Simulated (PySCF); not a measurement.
# C6H8 (Bicyclo[3.1.0]hex-2-ene) at 5 levels

Wanted: a comparison of 5 runs (HF/3-21G, B3LYP/6-31G*, PBE0/def2-SVP, TPSSh/def2-SVP) of C6H8 (Bicyclo[3.1.0]hex-2-ene). The job is set up through a Python script.

The results are computed with PySCF 2.14.0.

## (1) The molecule

C6H8 has 14 atoms, charge 0, and is taken as a singlet. As SMILES, `C1=CC2CC2C1`. The shape is that of a GFN2-xTB optimisation. This is one conformer, not always the lowest.

Bond lengths: C1–C2 1.326 Å, C2–C3 1.480 Å, C3–C4 1.507 Å, C3–C5 1.510 Å, C4–C5 1.496 Å, C1–C6 1.503 Å, C5–C6 1.518 Å, C1–H7 1.076 Å, C2–H8 1.076 Å, C3–H9 1.080 Å, C4–H10 1.080 Å, C4–H11 1.080 Å, C5–H12 1.080 Å, C6–H13 1.093 Å, C6–H14 1.093 Å. Some angles: C1–C2–C3 111.3°, C2–C1–C6 112.5°, C2–C3–C4 114.4°, C2–C3–C5 105.4°, C4–C3–C5 59.5°, C3–C4–C5 60.4°, C3–C5–C4 60.2°, C3–C5–C6 107.3°, C4–C5–C6 116.3°, C1–C6–C5 103.5°.

## (2) Energy and gradient at HF/3-21G (run 1)

calc.py reads:

```python
import pyscf.grad
from pyscf import gto

molecule = gto.M(
    atom='''
C        0.118570       1.144460       0.976680
C       -0.555290       1.322310      -0.151700
C       -0.778180       0.038710      -0.853110
C        0.484760      -0.662760      -1.282810
C       -0.146720      -1.013180       0.027680
C        0.406650      -0.305410       1.250990
H        0.441750       1.916330       1.653850
H       -0.900950       2.261130      -0.548420
H       -1.688300      -0.114000      -1.413880
H        1.405380      -0.098560      -1.275250
H        0.412570      -1.380050      -2.086740
H       -0.583330      -1.992150       0.156680
H        1.477260      -0.482130       1.380570
H       -0.094160      -0.634690       2.165440
''',
    max_memory=1860,
    basis='3-21g',
    verbose=4,
)

mf = molecule.RHF()
mf.conv_tol = 1e-10
mf.kernel()
if not mf.converged:
    mf = mf.newton().run(mf.mo_coeff, mf.mo_occ)

energy = mf.e_tot
print(f'total energy: {energy:.8f} hartree')
grad = mf.Gradients().kernel()
dip = mf.dip_moment()
pop, q = mf.mulliken_pop()
```

Run with:

```sh
OMP_NUM_THREADS=1 python calc.py
```

The log of the run:

```text
PySCF version 2.14.0

[... 68 lines left out ...]
converged SCF energy = -230.513964549536
total energy: -230.51396455 hartree
[... 11 lines left out ...]
Dipole moment(X, Y, Z, Debye): -0.00889, -0.19297, -0.00188
[... 46 lines left out ...]
pop of  5 C 1s            1.98955
pop of  5 C 2s            0.34813
pop of  5 C 3s            1.11482
pop of  5 C 2px           0.54786
pop of  5 C 2py           0.52928
pop of  5 C 2pz           0.54513
pop of  5 C 3px           0.55300
pop of  5 C 3py           0.36373
pop of  5 C 3pz           0.41779
pop of  6 H 1s            0.47456
pop of  6 H 2s            0.30263
pop of  7 H 1s            0.47396
pop of  7 H 2s            0.29513
pop of  8 H 1s            0.46997
pop of  8 H 2s            0.30349
pop of  9 H 1s            0.46887
pop of  9 H 2s            0.30558
pop of  10 H 1s           0.47158
pop of  10 H 2s           0.30589
pop of  11 H 1s           0.47061
pop of  11 H 2s           0.30106
pop of  12 H 1s           0.46574
pop of  12 H 2s           0.31322
pop of  13 H 1s           0.46724
pop of  13 H 2s           0.31237
 ** Mulliken atomic charges  **
charge of    0C =     -0.23251
charge of    1C =     -0.15166
charge of    2C =     -0.36592
charge of    3C =     -0.35776
charge of    4C =     -0.28097
charge of    5C =     -0.40928
charge of    6H =      0.22282
charge of    7H =      0.23091
charge of    8H =      0.22654
charge of    9H =      0.22555
charge of   10H =      0.22253
charge of   11H =      0.22833
charge of   12H =      0.22104
charge of   13H =      0.22039
```

It took 3.6 s on 1 thread of Intel Xeon at 2.70GHz, shared host; peak memory 0.14 GiB.

## (3) Energy and forces at B3LYP/6-31G(d) (spherical functions) (run 2)

calc.py reads:

```python
from pyscf import gto, dft

mol = gto.Mole()
mol.atom = '''
C    0.118570   1.144460   0.976680
C   -0.555290   1.322310  -0.151700
C   -0.778180   0.038710  -0.853110
C    0.484760  -0.662760  -1.282810
C   -0.146720  -1.013180   0.027680
C    0.406650  -0.305410   1.250990
H    0.441750   1.916330   1.653850
H   -0.900950   2.261130  -0.548420
H   -1.688300  -0.114000  -1.413880
H    1.405380  -0.098560  -1.275250
H    0.412570  -1.380050  -2.086740
H   -0.583330  -1.992150   0.156680
H    1.477260  -0.482130   1.380570
H   -0.094160  -0.634690   2.165440
'''
mol.charge = 0
mol.spin = 0
mol.basis = '6-31g*'
mol.max_memory = 1860
mol.verbose = 4
mol.build()

mf = dft.RKS(mol)
mf.xc = 'b3lyp'
mf.conv_tol = 1e-10
mf.grids.level = 5
mf.kernel()
if not mf.converged:
    mf = mf.newton().run(mf.mo_coeff, mf.mo_occ)

etot = mf.e_tot
print(f'total energy: {etot:.8f} hartree')
grad = mf.nuc_grad_method().kernel()
mf.analyze()
```

Run with:

```sh
OMP_NUM_THREADS=1 python calc.py
```

The log of the run:

```text
PySCF version 2.14.0

[... 104 lines left out ...]
DFT Exchange-Correlation Energy =      -35.664341353632970
[... 11 lines left out ...]
MO #10  energy= -0.601079089359463 occ= 2
[... 9 lines left out ...]
MO #20  energy= -0.312182283146203 occ= 2
[... 9 lines left out ...]
MO #30  energy= 0.179098375851434  occ= 0
[... 9 lines left out ...]
MO #40  energy= 0.534582909406067  occ= 0
[... 9 lines left out ...]
MO #50  energy= 0.695056262430635  occ= 0
[... 9 lines left out ...]
MO #60  energy= 0.942395799741917  occ= 0
[... 9 lines left out ...]
MO #70  energy= 1.46925296426474   occ= 0
[... 9 lines left out ...]
MO #80  energy= 1.96427721625644   occ= 0
[... 9 lines left out ...]
MO #90  energy= 2.43456512071933   occ= 0
[... 9 lines left out ...]
MO #100 energy= 2.98426653460912   occ= 0
[... 78 lines left out ...]
pop of  5 C 3px           0.00371
pop of  5 C 3py           0.00445
pop of  5 C 3pz           0.00409
pop of  5 C 3dxy          0.00061
pop of  5 C 3dyz          0.00086
pop of  5 C 3dz^2         0.00128
pop of  5 C 3dxz          0.00134
pop of  5 C 3dx2-y2       0.00186
pop of  6 H 1s            0.88827
pop of  6 H 2s            0.00827
pop of  7 H 1s            0.88387
pop of  7 H 2s            0.00851
pop of  8 H 1s            0.88784
pop of  8 H 2s            0.00804
pop of  9 H 1s            0.88768
pop of  9 H 2s            0.00818
pop of  10 H 1s           0.88694
pop of  10 H 2s           0.00790
pop of  11 H 1s           0.88773
pop of  11 H 2s           0.00786
pop of  12 H 1s           0.89191
pop of  12 H 2s           0.00719
pop of  13 H 1s           0.89377
pop of  13 H 2s           0.00720
 ** Mulliken atomic charges  **
charge of    0C =     -0.12587
charge of    1C =     -0.11761
charge of    2C =     -0.09992
charge of    3C =     -0.21304
charge of    4C =     -0.09295
charge of    5C =     -0.17946
charge of    6H =      0.10346
charge of    7H =      0.10763
charge of    8H =      0.10411
charge of    9H =      0.10414
charge of   10H =      0.10516
charge of   11H =      0.10442
charge of   12H =      0.10089
charge of   13H =      0.09903
Dipole moment(X, Y, Z, Debye): -0.05054, -0.21012,  0.01265
```

Run time: 54 s. Hardware: 1 thread of Intel Xeon at 2.70GHz, shared host; peak memory 1 GiB.

Run 3 isn't shown in full; the table further down has it.

## (4) Energy and forces at PBE0/def2-SVP (run 4)

input.xyz reads:

```xyz
14

C      0.118570     1.144460     0.976680
C     -0.555290     1.322310    -0.151700
C     -0.778180     0.038710    -0.853110
C      0.484760    -0.662760    -1.282810
C     -0.146720    -1.013180     0.027680
C      0.406650    -0.305410     1.250990
H      0.441750     1.916330     1.653850
H     -0.900950     2.261130    -0.548420
H     -1.688300    -0.114000    -1.413880
H      1.405380    -0.098560    -1.275250
H      0.412570    -1.380050    -2.086740
H     -0.583330    -1.992150     0.156680
H      1.477260    -0.482130     1.380570
H     -0.094160    -0.634690     2.165440
```

job.py reads:

```python
import pyscf.grad
from pyscf import gto, dft

molecule = gto.M(
    atom='input.xyz',
    max_memory=1860,
    spin=0,
    charge=0,
    basis='def2-svp',
    verbose=4,
)

ks = dft.RKS(molecule)
ks.xc = 'pbe0'
ks.grids.level = 5
ks.conv_tol = 1e-10
ks.kernel()
if not ks.converged:
    ks = ks.newton().run(ks.mo_coeff, ks.mo_occ)

energy = ks.e_tot
print('Final energy', energy)
grad = ks.Gradients().kernel()
dip = ks.dip_moment()
pop, q = ks.mulliken_pop()
```

Run with:

```sh
OMP_NUM_THREADS=1 python job.py
```

The log of the run:

```text
PySCF version 2.14.0

[... 83 lines left out ...]
converged SCF energy = -232.954302087193
Final energy -232.95430208719324
[... 12 lines left out ...]
Dipole moment(X, Y, Z, Debye): -0.02336, -0.26332,  0.03397
[... 100 lines left out ...]
pop of  9 H 1s            0.74286
pop of  9 H 2s            0.18243
pop of  9 H 2px           0.01203
pop of  9 H 2py           0.00783
pop of  9 H 2pz           0.00420
pop of  10 H 1s           0.74613
pop of  10 H 2s           0.18083
pop of  10 H 2px          0.00418
pop of  10 H 2py          0.00974
pop of  10 H 2pz          0.01054
pop of  11 H 1s           0.74908
pop of  11 H 2s           0.18616
pop of  11 H 2px          0.00690
pop of  11 H 2py          0.01340
pop of  11 H 2pz          0.00306
pop of  12 H 1s           0.74364
pop of  12 H 2s           0.18537
pop of  12 H 2px          0.01430
pop of  12 H 2py          0.00466
pop of  12 H 2pz          0.00452
pop of  13 H 1s           0.74556
pop of  13 H 2s           0.18432
pop of  13 H 2px          0.00708
pop of  13 H 2py          0.00511
pop of  13 H 2pz          0.01118
 ** Mulliken atomic charges  **
charge of    0C =     -0.14323
charge of    1C =      0.03511
charge of    2C =     -0.11971
charge of    3C =     -0.00033
charge of    4C =     -0.18999
charge of    5C =      0.11309
charge of    6H =      0.01634
charge of    7H =      0.01398
charge of    8H =      0.03986
charge of    9H =      0.05065
charge of   10H =      0.04857
charge of   11H =      0.04139
charge of   12H =      0.04751
charge of   13H =      0.04675
```

Run time: 63 s. Hardware: 1 thread of Intel Xeon at 2.70GHz, shared host; peak memory 1.3 GiB.

## (5) Energy and gradient at TPSSh/def2-SVP (run 5)

geometry.xyz reads:

```xyz
14
C6H8
C      0.118570     1.144460     0.976680
C     -0.555290     1.322310    -0.151700
C     -0.778180     0.038710    -0.853110
C      0.484760    -0.662760    -1.282810
C     -0.146720    -1.013180     0.027680
C      0.406650    -0.305410     1.250990
H      0.441750     1.916330     1.653850
H     -0.900950     2.261130    -0.548420
H     -1.688300    -0.114000    -1.413880
H      1.405380    -0.098560    -1.275250
H      0.412570    -1.380050    -2.086740
H     -0.583330    -1.992150     0.156680
H      1.477260    -0.482130     1.380570
H     -0.094160    -0.634690     2.165440
```

job.py reads:

```python
from pyscf import gto, dft

molecule = gto.Mole()
molecule.atom = 'geometry.xyz'
molecule.max_memory = 1860
molecule.verbose = 3
molecule.basis = 'def2-svp'
molecule.spin = 0
molecule.build()

mf = dft.RKS(molecule, xc='tpssh')
mf.grids.level = 5
mf.conv_tol = 1e-10
mf.kernel()
if not mf.converged:
    mf = mf.newton().run(mf.mo_coeff, mf.mo_occ)

e_final = mf.e_tot
print('Final energy', e_final)
grad = mf.nuc_grad_method().kernel()
mf.analyze()
```

Run with:

```sh
OMP_NUM_THREADS=1 python job.py
```

The log of the run:

```text
converged SCF energy = -233.260559986313
[... 12 lines left out ...]
MO #3   energy= -10.122277376215   occ= 2
[... 10 lines left out ...]
MO #14  energy= -0.437845747036141 occ= 2
[... 10 lines left out ...]
MO #25  energy= 0.0933422388543552 occ= 0
[... 10 lines left out ...]
MO #36  energy= 0.279673414746597  occ= 0
[... 10 lines left out ...]
MO #47  energy= 0.570346545491598  occ= 0
[... 10 lines left out ...]
MO #58  energy= 0.699266463750078  occ= 0
[... 10 lines left out ...]
MO #69  energy= 1.14435799239984   occ= 0
[... 10 lines left out ...]
MO #80  energy= 1.66314740818277   occ= 0
[... 10 lines left out ...]
MO #91  energy= 1.90946706696455   occ= 0
[... 10 lines left out ...]
MO #102 energy= 2.21947166175383   occ= 0
[... 10 lines left out ...]
MO #113 energy= 2.71412521663682   occ= 0
[... 10 lines left out ...]
MO #124 energy= 3.43623086508581   occ= 0
[... 15 lines left out ...]
Dipole moment(X, Y, Z, Debye): -0.03365, -0.26796,  0.01585
```

Wall time 1.7 min (1 thread of Intel Xeon at 2.70GHz, shared host); peak memory 1.3 GiB.

## (6) All runs side by side

```
run                               level  integration grid  Cartesian functions  energy (Eh)  dipole moment (D)  HOMO energy (eV)  LUMO energy (eV)  wall time
  1                            HF/3-21G                 –                   no  -230.513965               0.19             -8.88              5.08      3.6 s
  2  B3LYP/6-31G* (spherical functions)                 5                   no  -233.391822               0.22             -6.06              0.80       54 s
  3  B3LYP/6-31G* (Cartesian functions)                 5                  yes  -233.396075               0.22             -6.06              0.80       57 s
  4                       PBE0/def2-SVP                 5                   no  -232.954302               0.27             -6.56              0.66       63 s
  5                      TPSSh/def2-SVP                 5                   no  -233.260560               0.27             -5.89              0.22    1.7 min
```

## (7) Summary of results

| quantity | value |
| --- | --- |
| run 5: total energy | -233.26056 Eh |
| run 5: dipole moment | 0.27 D |
| run 5: HOMO energy | -5.89 eV |
| run 5: LUMO energy | 0.22 eV |
| run 5: HOMO–LUMO gap | 6.11 eV |
| run 5: largest force on an atom | 0.730 eV/Å |

What this shows: The dipole moment (its size) runs from 0.19 D (HF/3-21G) to 0.27 D (TPSSh/def2-SVP). The two ends differ in method and basis. The HOMO–LUMO gap runs from 6.11 eV (TPSSh/def2-SVP) to 13.96 eV (HF/3-21G). Totals of different functionals can't be ranked against each other. All runs together took 4.7 min, the longest 1.7 min.
